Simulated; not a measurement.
in.yaml

```yaml
crystal:
  periodic: [false, false, false]
  atoms:
    - {symbol: Ge, position_ang: [0.000000, -0.091093, 1.580819]}
    - {symbol: B, position_ang: [0.000000, 1.017297, 0.000000]}
    - {symbol: Ge, position_ang: [0.000000, -0.091093, -1.580819]}
    - {symbol: H, position_ang: [0.000000, 2.218380, 0.000000]}
basis:
  gaussian: {orbitals: def2-mTZVP}
total_charge: 1
magnetization: {spin_polarized: false, initial_magnetization: 1}
correlation: {method: sc_nevpt2, electrons: outside_noble_gas, active_space: {window: {electrons: 3, orbitals: 3}, states: [{multiplicity: 2, weights: [1, 1]}], root: 2}}
scf: {lower_state_search: off}
```

```sh
$ dft run in.yaml --threads 1 --pin off --events-out ev --progress --plain --max-ram 2393MiB
```

Q: One thing in this input was set wrong on purpose, beside settings that are merely unusual. What is the gravest fault, and what does the program do?

A: Root beyond the states. How the run ends: refused.
```
Error: the active space averages no state 2, counted from zero
```

Cost: the run behind this (4 atoms in its input) lasted 0.03 s of wall time on one thread of Arm Neoverse V1. The host was shared, and the program was a development build.
